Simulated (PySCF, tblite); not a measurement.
# C5H6O2: Lewis adducts, NMR shifts

Wanted: Lewis adducts, NMR shifts for C5H6O2 (`CC#CC(=O)OC`).

Computed with tblite 0.8.0 and PySCF 2.14.0 and routines of our own; the level stands in each step. Atoms count from 0.

## Step 1: The system as given

13 atoms, charge 0, multiplicity 1; geometry from: start built from the parent or by distance geometry.

## Step 2: Geometry optimisation with GFN2-xTB

What the job is given:

```
{"job": {"kind": "relax", "xc": "GFN2-xTB", "basis": "xTB"}, "charge": 0, "multiplicity": 1}
C     -3.276500    -0.043200     0.429100
C     -1.876300    -0.043500     0.033800
C     -0.669300    -0.071500    -0.229900
C      0.708900    -0.056300    -0.608900
O      1.109800    -0.177800    -1.766600
O      1.617000     0.039100     0.422400
C      3.031900     0.059400     0.277300
H     -3.701000    -0.974300     0.094800
H     -3.806000     0.850300    -0.017800
H     -3.412800     0.132700     1.548300
H      3.422400     0.508400     1.231200
H      3.363900     0.716100    -0.522700
H      3.479100    -0.938500     0.195000
```

Run with:

```
OMP_NUM_THREADS=1 python redox_run.py task.json out
```

This one command runs all jobs of the session in turn.

Output:

```text
step      E/eV     max force
  0    -593.77141    2.883
  1    -593.75875    6.887
  2    -593.96484    1.722
  3    -593.99083    1.759
  4    -594.03531    0.616
  5    -594.07971    0.809
  6    -594.10285    0.738
  7    -594.11975    0.331
  8    -594.13166    0.309
  9    -594.14675    0.397
 10    -594.15557    0.316
 11    -594.16150    0.173
 12    -594.16599    0.210
 13    -594.16983    0.229
 14    -594.17236    0.140
 15    -594.17400    0.102
 16    -594.17537    0.146
 17    -594.17669    0.145
 18    -594.17768    0.100
 19    -594.17827    0.055
 20    -594.17857    0.059
 21    -594.17870    0.049
 22    -594.17878    0.029
 23    -594.17883    0.020
 24    -594.17887    0.020
 25    -594.17890    0.016
 26    -594.17893    0.020
 27    -594.17898    0.023
 28    -594.17903    0.035
 29    -594.17910    0.034
 30    -594.17915    0.019
 31    -594.17919    0.015
 32    -594.17923    0.021
 33    -594.17926    0.025
 34    -594.17929    0.021
 35    -594.17932    0.014
 36    -594.17935    0.016
 37    -594.17938    0.019
 38    -594.17941    0.023
 39    -594.17946    0.028
 40    -594.17955    0.039
 41    -594.17966    0.045
 42    -594.17976    0.031
 43    -594.17980    0.017
 44    -594.17983    0.015
 45    -594.17985    0.015
 46    -594.17987    0.014
 47    -594.17988    0.010
```

Step by step: (not every step is listed) (the energy doesn't fall at every step)

| step | energy from step 0 (eV) | largest force (eV/Å) |
| --- | --- | --- |
| 0 | 0.0000 | 2.8828 |
| 1 | 0.0127 | 6.8866 |
| 2 | -0.1934 | 1.7217 |
| 3 | -0.2194 | 1.7585 |
| 4 | -0.2639 | 0.6157 |
| 5 | -0.3083 | 0.8095 |
| 6 | -0.3314 | 0.7380 |
| 7 | -0.3483 | 0.3313 |
| 8 | -0.3603 | 0.3095 |
| 11 | -0.3901 | 0.1725 |
| 14 | -0.4010 | 0.1398 |
| 17 | -0.4053 | 0.1452 |
| 20 | -0.4072 | 0.0592 |
| 23 | -0.4074 | 0.0205 |
| 26 | -0.4075 | 0.0197 |
| 29 | -0.4077 | 0.0338 |
| 32 | -0.4078 | 0.0208 |
| 35 | -0.4079 | 0.0142 |
| 38 | -0.4080 | 0.0226 |
| 41 | -0.4083 | 0.0447 |
| 42 | -0.4084 | 0.0311 |
| 43 | -0.4084 | 0.0166 |
| 44 | -0.4084 | 0.0152 |
| 45 | -0.4084 | 0.0151 |
| 46 | -0.4085 | 0.0142 |
| 47 | -0.4085 | 0.0099 |

Distances of close pairs at the start and the end, largest changes first:

| bond | before (Å) | after (Å) | change (Å) |
| --- | --- | --- | --- |
| C0–H9 | 1.141 | 1.089 | -0.052 |
| C0–H8 | 1.131 | 1.089 | -0.041 |
| C6–H10 | 1.124 | 1.087 | -0.037 |
| C3–O5 | 1.377 | 1.343 | -0.035 |
| C1–C2 | 1.236 | 1.203 | -0.033 |
| C3–O4 | 1.231 | 1.204 | -0.027 |
| C0–C1 | 1.455 | 1.440 | -0.015 |
| C0–H7 | 1.077 | 1.089 | +0.013 |

The end geometry stands in the next job.

## Step 3: Infrared spectrum with GFN2-xTB

What the job is given:

```
{"job": {"kind": "ir", "xc": "GFN2-xTB", "basis": "xTB"}, "charge": 0, "multiplicity": 1}
C     -3.205895    -0.025647     0.411329
C     -1.802167    -0.032599     0.090899
C     -0.624908    -0.029995    -0.156919
C      0.760425    -0.051236    -0.539776
O      1.155925    -0.177898    -1.670382
O      1.555466     0.092371     0.532682
C      2.950715     0.076769     0.279443
H     -3.663248    -0.956377     0.077585
H     -3.691857     0.806831    -0.096221
H     -3.346879     0.078275     1.486379
H      3.428181     0.480199     1.169105
H      3.185655     0.686186    -0.595933
H      3.289810    -0.945905     0.097762
```

Output:

```text
mode    cm-1     km/mol
  1     -24.7      0.53
  2      29.4      0.29
  3      87.5      3.16
  4     100.7      2.57
  5     224.8      2.04
  6     267.3      2.46
  7     290.7     12.22
  8     323.6      1.53
  9     457.2      0.25
 10     547.1      4.85
 11     691.9     53.02
 12     811.5     26.91
 13     983.9     83.94
 14    1007.8     11.49
 15    1022.4      4.25
 16    1101.7    229.16
 17    1125.7      8.58
 18    1155.7     27.10
 19    1239.4    224.61
 20    1379.6      5.80
 21    1388.1      6.72
 22    1437.3      9.42
 23    1437.8      8.61
 24    1444.9      7.31
 25    1464.7      4.64
 26    1748.2    452.26
 27    2364.1    289.59
 28    2971.6     19.20
 29    2985.7     16.10
 30    3011.4      9.97
 31    3013.6     11.69
 32    3017.6     11.69
 33    3041.1     11.19
ZPE 252.403  H(298)-E 277.920  G(298)-E 164.530 kJ/mol  S 380.31 J/(mol K)
```

The strongest bands and the atoms that carry them (share of the mass-weighted mode):

| cm⁻¹ | km/mol | atoms |
| --- | --- | --- |
| 692 | 53.0 | C3 76 % |
| 812 | 26.9 | O5 28 %, O4 24 %, C3 18 %, C0 12 % |
| 984 | 83.9 | C6 25 %, C3 24 %, O5 16 % |
| 1102 | 229.2 | O5 42 %, C6 21 % |
| 1156 | 27.1 | H10 29 %, O5 22 %, H11 20 %, C6 17 % |
| 1239 | 224.6 | C3 42 %, C2 18 %, C1 17 % |
| 1748 | 452.3 | C3 63 %, O4 36 % |
| 2364 | 289.6 | C1 51 %, C2 48 % |

## Step 4: Optimising the geometry at PBE0-D3(BJ)/ma-def2-SVP

Settings changed since step 3:

```diff
@@ -1,2 +1,2 @@
-{"job": {"kind": "ir", "xc": "GFN2-xTB", "basis": "xTB"}, "charge": 0, "multiplicity": 1}
+{"job": {"xc": "PBE0", "basis": "ma-def2-SVP", "d3": "d3bj", "grid": 1, "kind": "geom"}, "charge": 0, "multiplicity": 1}
 C     -3.205895    -0.025647     0.411329
```

Output:

```text
step   0  E = -343.90086177  max force = 0.014534
step   1  E = -343.90201580  max force = 0.001346
step   2  E = -343.90204541  max force = 0.000837
step   3  E = -343.90204920  max force = 0.000627
step   4  E = -343.90205140  max force = 0.000321
optimisation converged
```

Run time: 39 s. Hardware: 1 thread of Arm Neoverse V1, shared host; peak memory 0.56 GiB.

Along the way:

| step | energy from step 0 (eV) | largest force component (eV/Å) |
| --- | --- | --- |
| 0 | 0.0000 | 0.7474 |
| 1 | -0.0314 | 0.0692 |
| 2 | -0.0322 | 0.0430 |
| 3 | -0.0323 | 0.0322 |
| 4 | -0.0324 | 0.0165 |

Close pairs (by a distance rule), those that changed most:

| bond | before (Å) | after (Å) | change (Å) |
| --- | --- | --- | --- |
| C0–H8 | 1.089 | 1.101 | +0.011 |
| C0–H7 | 1.089 | 1.101 | +0.011 |
| C0–H9 | 1.089 | 1.100 | +0.011 |
| C0–C1 | 1.440 | 1.450 | +0.010 |
| C1–C2 | 1.203 | 1.213 | +0.010 |
| C6–H10 | 1.087 | 1.096 | +0.008 |
| C6–H11 | 1.092 | 1.100 | +0.008 |
| C2–C3 | 1.437 | 1.445 | +0.007 |

The final coordinates are the input of the step that follows.

| at the end point | value |
| --- | --- |
| point group (found at 0.08 Å tolerance) | C1 |
| rotational constants (GHz, main isotopes) | 8.689, 1.210, 1.076 |
| dipole moment (D) | 2.41 |

## Step 5: Harmonic vibrations (C₅H₆O₂): PBE0-D3(BJ)/ma-def2-SVP

What the job is given:

```
{"job": {"xc": "PBE0", "basis": "ma-def2-SVP", "d3": "d3bj", "grid": 2, "kind": "hessian"}, "charge": 0, "multiplicity": 1}
C     -3.223844    -0.063042     0.419424
C     -1.804032    -0.082080     0.126560
C     -0.617851    -0.098587    -0.125930
C      0.777090    -0.147979    -0.499253
O      1.179525    -0.471220    -1.589238
O      1.573321     0.211634     0.512290
C      2.965440     0.203603     0.236502
H     -3.700829    -0.999236     0.091714
H     -3.714235     0.767110    -0.111922
H     -3.408692     0.062506     1.496612
H      3.457616     0.536779     1.156943
H      3.201734     0.886991    -0.592317
H      3.303346    -0.807277    -0.033931
```

Output:

```text
coarse grid: 11328 points
cycle   1  E = -343.6993680982  dE =  1.067e+00  |g| = 8.353e-01  |ddm| = 9.429e+00
cycle   2  E = -343.3602660396  dE =  3.391e-01  |g| = 1.565e+00  |ddm| = 9.187e+00
cycle   3  E = -343.8224095877  dE = -4.621e-01  |g| = 2.861e-01  |ddm| = 6.590e+00
cycle   4  E = -343.8382417437  dE = -1.583e-02  |g| = 8.613e-02  |ddm| = 1.386e+00
cycle   5  E = -343.8394673389  dE = -1.226e-03  |g| = 2.422e-02  |ddm| = 1.583e-01
cycle   6  E = -343.8396117301  dE = -1.444e-04  |g| = 4.349e-03  |ddm| = 6.396e-02
cycle   7  E = -343.8396157491  dE = -4.019e-06  |g| = 1.401e-03  |ddm| = 1.476e-02
final grid: 110688 points
cycle   8  E = -343.9020618334  dE = -9.591e-06  |g| = 1.218e-02  |ddm| = 2.342e-01
cycle   9  E = -343.9020094984  dE =  5.233e-05  |g| = 2.002e-02  |ddm| = 8.742e-02
cycle  10  E = -343.9020903028  dE = -8.080e-05  |g| = 3.017e-03  |ddm| = 5.724e-02
cycle  11  E = -343.9020922798  dE = -1.977e-06  |g| = 4.519e-04  |ddm| = 6.331e-03
cycle  12  E = -343.9020923220  dE = -4.221e-08  |g| = 9.777e-05  |ddm| = 6.509e-04
cycle  13  E = -343.9020923232  dE = -1.212e-09  |g| = 7.342e-05  |ddm| = 2.758e-04
cycle  14  E = -343.9020923244  dE = -1.188e-09  |g| = 1.337e-05  |ddm| = 1.483e-04
cycle  15  E = -343.9020923244  dE = -3.888e-11  |g| = 2.833e-06  |ddm| = 4.400e-05
converged SCF energy = -343.9020923244

mode    cm-1
  1     -26.9
  2      99.4
  3     104.9
  4     141.0
  5     223.6
  6     286.9
  7     345.5
  8     419.6
  9     480.6
 10     599.5
 11     792.0
 12     842.4
 13    1013.4
 14    1022.3
 15    1029.6
 16    1142.5
 17    1171.8
 18    1213.8
 19    1337.3
 20    1386.3
 21    1437.3
 22    1440.4
 23    1458.4
 24    1459.9
 25    1472.7
 26    1830.8
 27    2377.2
 28    3059.6
 29    3070.5
 30    3154.5
 31    3159.2
 32    3169.1
 33    3208.9
ZPE 263.046  H(298)-E 287.075  G(298)-E 177.076 kJ/mol  S 368.94 J/(mol K)
```

Wall time 7.5 min (1 thread of Arm Neoverse V1, shared host); peak memory 2.2 GiB.

Zero-point energy 263.05 kJ/mol (xTB gave 252.40). The log holds an imaginary mode, so this geometry is no minimum and the value is not that of one.

## Step 6: Geometry optimisation with GFN2-xTB

This step treats CH₃−, `[CH3-]`.

What the job is given:

```
{"job": {"kind": "relax", "xc": "GFN2-xTB", "basis": "xTB"}, "charge": -1, "multiplicity": 1}
C      0.027200     0.007900     0.267000
H      1.023800    -0.155000    -0.116000
H     -0.617000    -0.825100    -0.083400
H     -0.413600     0.981800    -0.113400
```

Output:

```text
step      E/eV     max force
  0    -101.02231    2.180
  1    -101.10069    1.383
  2    -101.16277    0.484
  3    -101.17135    0.432
  4    -101.17814    0.217
  5    -101.18012    0.077
  6    -101.18028    0.037
  7    -101.18031    0.011
  8    -101.18032    0.006
```

Along the way:

| step | energy from step 0 (eV) | largest force (eV/Å) |
| --- | --- | --- |
| 0 | 0.0000 | 2.1802 |
| 1 | -0.0784 | 1.3834 |
| 2 | -0.1405 | 0.4838 |
| 3 | -0.1490 | 0.4321 |
| 4 | -0.1558 | 0.2173 |
| 5 | -0.1578 | 0.0771 |
| 6 | -0.1580 | 0.0373 |
| 7 | -0.1580 | 0.0106 |
| 8 | -0.1580 | 0.0057 |

Distances of close pairs at the start and the end, largest changes first:

| bond | before (Å) | after (Å) | change (Å) |
| --- | --- | --- | --- |
| C0–H1 | 1.080 | 1.146 | +0.066 |
| C0–H2 | 1.110 | 1.146 | +0.036 |
| C0–H3 | 1.135 | 1.146 | +0.011 |

The final coordinates are the input of the step that follows.

## Step 7: Vibrational analysis with GFN2-xTB

What the job is given:

```
{"job": {"kind": "ir", "xc": "GFN2-xTB", "basis": "xTB"}, "charge": -1, "multiplicity": 1}
C      0.011892     0.008874     0.369951
H      1.020904    -0.134785    -0.154118
H     -0.622212    -0.813711    -0.114189
H     -0.390116     0.949167    -0.147352
```

Output:

```text
mode    cm-1     km/mol
  1    1317.2     37.16
  2    1605.1     87.76
  3    1605.7     87.93
  4    2337.7   1009.11
  5    2337.9   1008.14
  6    2465.8     84.13
ZPE 69.799  H(298)-E 79.759  G(298)-E 22.021 kJ/mol  S 193.66 J/(mol K)
```

Which atoms move in the most intense modes:

| cm⁻¹ | km/mol | atoms |
| --- | --- | --- |
| 1317 | 37.2 | H3 27 %, H1 27 %, H2 27 %, C0 18 % |
| 1605 | 87.8 | H3 43 %, H1 39 %, H2 10 % |
| 1606 | 87.9 | H2 52 %, H1 23 %, H3 19 % |
| 2338 | 1009.1 | H1 56 %, H3 32 % |
| 2338 | 1008.1 | H2 57 %, H3 30 % |
| 2466 | 84.1 | H2 33 %, H3 33 %, H1 33 % |

## Step 8: Geometry optimisation at PBE0-D3(BJ)/ma-def2-SVP

This step treats CH3−, `[CH3-]`.

What the job is given:

```
{"job": {"xc": "PBE0", "basis": "ma-def2-SVP", "d3": "d3bj", "grid": 1, "kind": "geom"}, "charge": -1, "multiplicity": 1}
C      0.011892     0.008874     0.369951
H      1.020904    -0.134785    -0.154118
H     -0.622212    -0.813711    -0.114189
H     -0.390116     0.949167    -0.147352
```

Output:

```text
step   0  E = -39.74743337  max force = 0.028037
step   1  E = -39.74916749  max force = 0.012588
step   2  E = -39.74984340  max force = 0.004547
step   3  E = -39.74999671  max force = 0.002088
step   4  E = -39.75001481  max force = 0.000865
step   5  E = -39.75001674  max force = 0.000125
optimisation converged
```

Run time: 1.1 s. Hardware: 1 thread of Arm Neoverse V1, shared host.

Along the way:

| step | energy from step 0 (eV) | largest force component (eV/Å) |
| --- | --- | --- |
| 0 | 0.0000 | 1.4417 |
| 1 | -0.0472 | 0.6473 |
| 2 | -0.0656 | 0.2338 |
| 3 | -0.0698 | 0.1074 |
| 4 | -0.0702 | 0.0445 |
| 5 | -0.0703 | 0.0064 |

Distances of close pairs at the start and the end, largest changes first:

| bond | before (Å) | after (Å) | change (Å) |
| --- | --- | --- | --- |
| C0–H3 | 1.146 | 1.112 | -0.034 |
| C0–H1 | 1.146 | 1.112 | -0.034 |
| C0–H2 | 1.146 | 1.112 | -0.034 |

The final coordinates are the input of the step that follows.

| at the end point | value |
| --- | --- |
| point group (found at 0.08 Å tolerance) | C3v |
| rotational constants (GHz, main isotopes) | 252.2, 251.9, 153.6 |

## Step 9: Harmonic vibrations (CH₃−): PBE0-D3(BJ)/ma-def2-SVP

What the job is given:

```
{"job": {"xc": "PBE0", "basis": "ma-def2-SVP", "d3": "d3bj", "grid": 2, "kind": "hessian"}, "charge": -1, "multiplicity": 1}
C      0.132473    -0.101303     0.226832
H      0.872309    -0.010293    -0.598983
H     -0.683927    -0.781647    -0.101811
H     -0.300412     0.903247     0.428426
```

Output:

```text
coarse grid: 2952 points
cycle   1  E = -39.6300159386  dE = -1.044e-01  |g| = 5.493e-01  |ddm| = 1.601e+00
cycle   2  E = -39.3359456765  dE =  2.941e-01  |g| = 1.016e+00  |ddm| = 2.922e+00
cycle   3  E = -39.7426731596  dE = -4.067e-01  |g| = 4.022e-02  |ddm| = 2.512e+00
cycle   4  E = -39.7435272893  dE = -8.541e-04  |g| = 8.000e-03  |ddm| = 1.727e-01
cycle   5  E = -39.7435428731  dE = -1.558e-05  |g| = 2.680e-03  |ddm| = 1.109e-02
cycle   6  E = -39.7435450008  dE = -2.128e-06  |g| = 7.346e-04  |ddm| = 3.839e-03
final grid: 27328 points
cycle   7  E = -39.7500081730  dE = -2.566e-06  |g| = 3.184e-03  |ddm| = 9.447e-03
cycle   8  E = -39.7500023860  dE =  5.787e-06  |g| = 5.374e-03  |ddm| = 8.905e-03
cycle   9  E = -39.7500113056  dE = -8.920e-06  |g| = 5.188e-05  |ddm| = 5.908e-03
cycle  10  E = -39.7500113081  dE = -2.477e-09  |g| = 1.952e-05  |ddm| = 2.224e-04
cycle  11  E = -39.7500113084  dE = -2.870e-10  |g| = 3.877e-06  |ddm| = 9.113e-05
cycle  12  E = -39.7500113084  dE = -1.455e-11  |g| = 8.003e-07  |ddm| = 1.861e-05
converged SCF energy = -39.7500113084

mode    cm-1
  1     792.4
  2    1402.7
  3    1403.3
  4    2930.6
  5    3040.5
  6    3042.0
ZPE 75.434  H(298)-E 85.600  G(298)-E 27.813 kJ/mol  S 193.82 J/(mol K)
```

Wall time 2.4 s (1 thread of Arm Neoverse V1, shared host); peak memory 0.58 GiB.

Zero-point energy 75.43 kJ/mol (xTB gave 69.80).

## Step 10: Single point (C₅H₆O₂): wB97X-D3(BJ)/ma-def2-TZVP

Geometry: PBE0-D3(BJ)/ma-def2-SVP.

What the job is given:

```
{"job": {"kind": "sp", "xc": "wB97X", "basis": "ma-def2-TZVP", "d3": "d3bj", "grid": 2}, "charge": 0, "multiplicity": 1}
C     -3.223844    -0.063042     0.419424
C     -1.804032    -0.082080     0.126560
C     -0.617851    -0.098587    -0.125930
C      0.777090    -0.147979    -0.499253
O      1.179525    -0.471220    -1.589238
O      1.573321     0.211634     0.512290
C      2.965440     0.203603     0.236502
H     -3.700829    -0.999236     0.091714
H     -3.714235     0.767110    -0.111922
H     -3.408692     0.062506     1.496612
H      3.457616     0.536779     1.156943
H      3.201734     0.886991    -0.592317
H      3.303346    -0.807277    -0.033931
```

Output:

```text
coarse grid: 11328 points
cycle   1  E = -344.6127922799  dE =  1.337e+00  |g| = 9.426e-01  |ddm| = 5.200e+00
cycle   2  E = -344.5458754698  dE =  6.692e-02  |g| = 1.207e+00  |ddm| = 2.702e+00
cycle   3  E = -344.7852200986  dE = -2.393e-01  |g| = 1.397e-01  |ddm| = 1.040e+00
cycle   4  E = -344.7881184207  dE = -2.898e-03  |g| = 7.122e-02  |ddm| = 2.209e-01
cycle   5  E = -344.7890320208  dE = -9.136e-04  |g| = 1.272e-02  |ddm| = 8.822e-02
cycle   6  E = -344.7890774721  dE = -4.545e-05  |g| = 4.377e-03  |ddm| = 3.880e-02
cycle   7  E = -344.7890852068  dE = -7.735e-06  |g| = 1.787e-03  |ddm| = 1.062e-02
final grid: 110688 points
cycle   8  E = -344.7798680172  dE = -4.865e-05  |g| = 6.570e-03  |ddm| = 1.862e-01
cycle   9  E = -344.7798669669  dE =  1.050e-06  |g| = 7.021e-03  |ddm| = 1.786e-02
cycle  10  E = -344.7798753533  dE = -8.386e-06  |g| = 5.398e-04  |ddm| = 5.365e-03
cycle  11  E = -344.7798754080  dE = -5.467e-08  |g| = 3.490e-04  |ddm| = 1.515e-03
cycle  12  E = -344.7798754357  dE = -2.776e-08  |g| = 8.819e-05  |ddm| = 6.230e-04
cycle  13  E = -344.7798754388  dE = -3.033e-09  |g| = 3.369e-05  |ddm| = 3.055e-04
converged SCF energy = -344.7798754388
```

It took 18 s on 1 thread of Arm Neoverse V1, shared host; peak memory 1.1 GiB.

(Part 1 of 4 ends here.)
